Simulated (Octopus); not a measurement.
**HOCN (cyanic acid), step by step**

Aim: a series of 20 runs (PW92 LDA, PZ81 LDA) of HOCN (cyanic acid). The setting varied is the potential filter, density conv, grid spacing. 

Program for the calculation: Octopus 16.4.

5 further runs of the same task are left out: 5 set aside as unsound or not needed. Runs told in other sessions of the task aren't counted.

## Step 1: The molecule

HOCN has 4 atoms, charge 0, and is taken as a singlet. As SMILES, `N#CO`. One bond was lengthened or shortened from a relaxed shape.

Bond lengths: N1–C2 1.268 Å, C2–O3 1.290 Å, O3–H4 0.966 Å. Angles: N1–C2–O3 176.9°, C2–O3–H4 110.5°.

## Step 2: Energy and gradient at PW92 LDA (scalar, in the pseudopotentials, pseudodojo_lda potentials, box margin 4 angstrom, extra states 0, grid spacing 0.195002 angstrom, mix field default) (run 1)

geometry.xyz reads:

```xyz
4

N     -1.411367    -0.180951     0.934358
C     -0.409114     0.078467     0.202227
O      0.581056     0.404747    -0.557773
H      1.239426    -0.302263    -0.578813
```

Run with:

```sh
$ OMP_NUM_THREADS=1 octopus > gs.log
```

Output:

```text
Version                : 16.4
************************** Calculation Mode **************************
Input: [CalculationMode = gs]
Input: [SpinComponents = unpolarized]
******************************* Space ********************************
Octopus will run in 3 dimension(s).
Octopus will treat the system as periodic in 0 dimension(s).
Input: [AllElectronType = no]
Input: [PseudopotentialSet = pseudodojo_lda]
Reading Coordinates from geometry.xyz
****************************** Species *******************************
  Species 'N'
    type             : pseudopotential
    file format      : UPF2
    valence charge   : 5.0
    atomic number    :   7
    form on file     : kleinman-bylander
    lmax             : 1
    llocal           : -1
    projectors per l : 2
    total projectors : 4
    application form : kleinman-bylander
    orbitals         :  4
    bound orbitals   :  4
  Species 'C'
    type             : pseudopotential
    file format      : UPF2
    valence charge   : 4.0
    atomic number    :   6
    form on file     : kleinman-bylander
    lmax             : 1
    llocal           : -1
    projectors per l : 2
    total projectors : 4
    application form : kleinman-bylander
    orbitals         :  4
    bound orbitals   :  4
  Species 'O'
    type             : pseudopotential
    file format      : UPF2
    valence charge   : 6.0
    atomic number    :   8
    form on file     : kleinman-bylander
    lmax             : 2
    llocal           : -1
    projectors per l : 2
    total projectors : 6
    application form : kleinman-bylander
    orbitals         :  4
    bound orbitals   :  4
  Species 'H'
    type             : pseudopotential
    file format      : UPF2
    valence charge   : 1.0
    atomic number    :   1
    form on file     : kleinman-bylander
    lmax             : 1
    llocal           : -1
    projectors per l : 2
    total projectors : 4
    application form : kleinman-bylander
    orbitals         :  1
    bound orbitals   :  1
***************************** Symmetries *****************************
Symmetry elements : (sigma)
Symmetry group    : Cs
Input: [CurvMethod = curv_affine]
Input: [DerivativesStencil = stencil_star]
Input: [SmearingFunction = semiconducting]
Input: [SymmetrizeDensity = no]
******************************* States *******************************
Total electronic charge  =       16.000
Number of states         =        8
States block-size        =        4
************************** Parallelization ***************************
Info: Octopus will run in *serial*
******************************** Grid ********************************
Simulation Box:
  Type = minimum
  Radius  [A] =   4.000
Main mesh:
  Spacing [A] = ( 0.195, 0.195, 0.195)    volume/point [A^3] =      0.00742
  # inner mesh =      59089
  # total mesh =      88538
  Grid Cutoff [eV] =   988.884100    Grid Cutoff [Ry] =    72.681647
Input: [StatesPack = yes]
** Warning:
**   Unknown XC functional for species 'O'
Input: [StatesOrthogonalization = cholesky_serial]
Info: the XCFunctional has been selected to match the pseudopotentials
      used in the calculation.
**************************** Theory Level ****************************
Input: [TheoryLevel = kohn_sham]
Exchange-correlation:
  Exchange
    Slater exchange (LDA)
  Correlation
    Perdew & Wang (LDA)
****************************** Hartree *******************************
Input: [DressedOrbitals = no]
The chosen Poisson solver is 'interpolating scaling functions'
Input: [FilterPotentials = filter_none]
Info: Pseudopotential for N
  Radii for localized parts:
    local part     =  1.2 A
    non-local part =  0.7 A
    orbitals       =  4.2 A
Info: Pseudopotential for C
  Radii for localized parts:
    local part     =  1.1 A
    non-local part =  0.7 A
    orbitals       =  4.8 A
Info: Pseudopotential for O
  Radii for localized parts:
    local part     =  1.2 A
    non-local part =  0.8 A
    orbitals       =  3.8 A
Info: Pseudopotential for H
  Radii for localized parts:
    local part     =  1.0 A
    non-local part =  0.5 A
    orbitals       =  4.6 A
Input: [RelativisticCorrection = non_relativistic]
Input: [DFTULevel = dft_u_none]
Input: [MagneticConstrain = 0]
****************** Approximate memory requirements *******************
Mesh
  global  :       0.7 MiB
  local   :       2.7 MiB
  total   :       3.4 MiB
States
  real    :       5.4 MiB (par_kpoints + par_states + par_domains)
  complex :      10.8 MiB (par_kpoints + par_states + par_domains)
Info: Generating external potential
      done.
Input: [InteractionTiming = timing_exact]
Info: Octopus initialization completed.
Info: Starting calculation mode.
Info: Allocating ground state wave-functions
      Block       1 contains       4 states:       1 -       4
      Block       2 contains       4 states:       5 -       8
Info: Ground-state allocation done.
**************************** Eigensolver *****************************
Input: [Eigensolver = cg]
Input: [Preconditioner = pre_filter]
Input: [PreconditionerFilterFactor = 0.5000]
Input: [SubspaceDiagonalization = standard]
Input: [MixField = potential] (what to mix during SCF cycles)
Input: [MixingScheme = broyden]
Info: Mixing uses    4 steps and restarts after   20 steps.
Input: [LCAOStart = lcao_states]
Input: [LCAOScaleFactor = 1.000]
Input: [LCAOMaximumOrbitalRadius = 10.58 A]
Info: Double-precision storage for     5 extra orbitals will be allocated.
Info: Unnormalized total charge =     15.999104
Info: Renormalized total charge =     16.000000
Info: Setting up Hamiltonian.
Info: Performing initial LCAO calculation with     13 orbitals.
Info: Getting Hamiltonian matrix elements.
Eigenvalues [eV]
 #st  Spin   Eigenvalue      Occupation
   1   --   -30.597368       2.000000
   2   --   -24.978720       2.000000
   3   --   -18.514113       2.000000
   4   --   -14.870860       2.000000
   5   --   -13.709087       2.000000
   6   --   -12.796128       2.000000
   7   --   -10.685995       2.000000
   8   --   -10.378582       2.000000
Info: Ground-state restart information will be written to 'restart/gs'.
Info: SCF using real wavefunctions.
Info: Starting SCF iteration.
*********************** SCF CYCLE ITER #    1 ************************
 etot  = -9.86502857E+02 abs_ev   =  8.64E+00 rel_ev   =  3.07E-02
 ediff =        3.63E+01 abs_dens =  2.83E+00 rel_dens =  1.77E-01
Converged eigenvectors: 0
#  State  Eigenvalue [eV]  Occupation    Error
      1      -31.199568    2.000000   ( 5.4E-02)
      2      -25.823337    2.000000   ( 7.9E-02)
      3      -19.402721    2.000000   ( 6.9E-02)
      4      -15.330647    2.000000   ( 6.3E-02)
      5      -14.106326    2.000000   ( 5.1E-02)
      6      -13.205975    2.000000   ( 4.7E-02)
      7      -11.078368    2.000000   ( 5.6E-02)
      8      -10.702184    2.000000   ( 5.1E-02)
                                                                     ^
*********************** SCF CYCLE ITER #    2 ************************
 etot  = -9.57221703E+02 abs_ev   =  2.25E+01 rel_ev   =  8.68E-02
 ediff =        1.08E+00 abs_dens =  1.56E+00 rel_dens =  9.74E-02
Converged eigenvectors: 0
#  State  Eigenvalue [eV]  Occupation    Error
      1      -30.637909    2.000000   ( 1.3E-02)
      2      -23.577005    2.000000   ( 1.8E-02)
      3      -18.900859    2.000000   ( 1.5E-02)
      4      -14.540717    2.000000   ( 1.6E-02)
      5      -13.414618    2.000000   ( 1.5E-02)
      6      -10.372606    2.000000   ( 2.2E-02)
      7       -9.333524    2.000000   ( 2.4E-02)
      8       -8.823396    2.000000   ( 2.3E-02)
                                                                     ^
[eigenvalue tables of the cycles between left out]
*********************** SCF CYCLE ITER #    3 ************************
 etot  = -9.32110257E+02 abs_ev   =  1.22E+01 rel_ev   =  4.96E-02
 ediff =        9.23E-01 abs_dens =  4.35E-01 rel_dens =  2.72E-02
*********************** SCF CYCLE ITER #    4 ************************
 etot  = -9.06192253E+02 abs_ev   =  1.37E+01 rel_ev   =  5.85E-02
 ediff =        9.52E-01 abs_dens =  3.78E-01 rel_dens =  2.36E-02
*********************** SCF CYCLE ITER #    5 ************************
 etot  = -9.07759770E+02 abs_ev   =  6.25E-01 rel_ev   =  2.67E-03
 ediff =        5.76E-02 abs_dens =  1.87E-01 rel_dens =  1.17E-02
*********************** SCF CYCLE ITER #    6 ************************
 etot  = -9.11213224E+02 abs_ev   =  1.67E+00 rel_ev   =  7.07E-03
 ediff =        1.27E-01 abs_dens =  5.78E-02 rel_dens =  3.61E-03
*********************** SCF CYCLE ITER #    7 ************************
 etot  = -9.10309495E+02 abs_ev   =  6.20E-01 rel_ev   =  2.64E-03
 ediff =        3.32E-02 abs_dens =  1.27E-02 rel_dens =  7.96E-04
*********************** SCF CYCLE ITER #    8 ************************
 etot  = -9.09975191E+02 abs_ev   =  2.25E-01 rel_ev   =  9.57E-04
 ediff =        1.23E-02 abs_dens =  1.30E-02 rel_dens =  8.13E-04
*********************** SCF CYCLE ITER #    9 ************************
 etot  = -9.09965943E+02 abs_ev   =  1.10E-02 rel_ev   =  4.70E-05
 ediff =        3.40E-04 abs_dens =  7.22E-03 rel_dens =  4.51E-04
*********************** SCF CYCLE ITER #   10 ************************
 etot  = -9.10032475E+02 abs_ev   =  3.27E-02 rel_ev   =  1.39E-04
 ediff =        2.45E-03 abs_dens =  1.95E-03 rel_dens =  1.22E-04
*********************** SCF CYCLE ITER #   11 ************************
 etot  = -9.10025268E+02 abs_ev   =  9.26E-03 rel_ev   =  3.94E-05
 ediff =        2.65E-04 abs_dens =  1.88E-03 rel_dens =  1.18E-04
*********************** SCF CYCLE ITER #   12 ************************
 etot  = -9.10016286E+02 abs_ev   =  2.97E-03 rel_ev   =  1.26E-05
 ediff =        3.30E-04 abs_dens =  5.39E-04 rel_dens =  3.37E-05
*********************** SCF CYCLE ITER #   13 ************************
 etot  = -9.10011923E+02 abs_ev   =  1.19E-03 rel_ev   =  5.06E-06
 ediff =        1.60E-04 abs_dens =  1.76E-04 rel_dens =  1.10E-05
*********************** SCF CYCLE ITER #   14 ************************
 etot  = -9.10013994E+02 abs_ev   =  6.20E-04 rel_ev   =  2.64E-06
 ediff =        7.61E-05 abs_dens =  1.59E-04 rel_dens =  9.93E-06
*********************** SCF CYCLE ITER #   15 ************************
 etot  = -9.10014511E+02 abs_ev   =  3.97E-04 rel_ev   =  1.69E-06
 ediff =        1.90E-05 abs_dens =  1.82E-05 rel_dens =  1.14E-06
*********************** SCF CYCLE ITER #   16 ************************
 etot  = -9.10014546E+02 abs_ev   =  1.02E-04 rel_ev   =  4.36E-07
 ediff =        1.28E-06 abs_dens =  7.03E-06 rel_dens =  4.40E-07
Converged eigenvectors: 0
#  State  Eigenvalue [eV]  Occupation    Error
      1      -29.003059    2.000000   ( 8.2E-07)
      2      -21.601062    2.000000   ( 1.8E-07)
      3      -17.402574    2.000000   ( 3.4E-07)
      4      -12.970921    2.000000   ( 1.5E-07)
      5      -11.845349    2.000000   ( 1.4E-07)
      6       -9.173793    2.000000   ( 8.3E-07)
      7       -7.956557    2.000000   ( 1.6E-07)
      8       -7.440969    2.000000   ( 1.6E-07)
                                                                     ^
*********************** SCF CYCLE ITER #   17 ************************
 etot  = -9.10014449E+02 abs_ev   =  1.16E-05 rel_ev   =  4.94E-08
 ediff =        3.56E-06 abs_dens =  8.88E-06 rel_dens =  5.55E-07
Converged eigenvectors: 0
#  State  Eigenvalue [eV]  Occupation    Error
      1      -29.003050    2.000000   ( 3.9E-07)
      2      -21.601068    2.000000   ( 1.1E-07)
      3      -17.402567    2.000000   ( 2.0E-07)
      4      -12.970914    2.000000   ( 8.6E-08)
      5      -11.845342    2.000000   ( 8.3E-08)
      6       -9.173803    2.000000   ( 5.7E-07)
      7       -7.956561    2.000000   ( 2.0E-07)
      8       -7.440972    2.000000   ( 2.0E-07)
                                                                     ^
Info: SCF converged in   17 iterations
** Warning:
**   Some of the states are not fully converged!
Info: Number of matrix-vector products:       1312
Octopus emitted 2 warnings.
```

It took 5.4 s on 1 thread of Arm Neoverse V2, shared host; peak memory 0.074 GiB.

(Continued in part 2 of 4.)
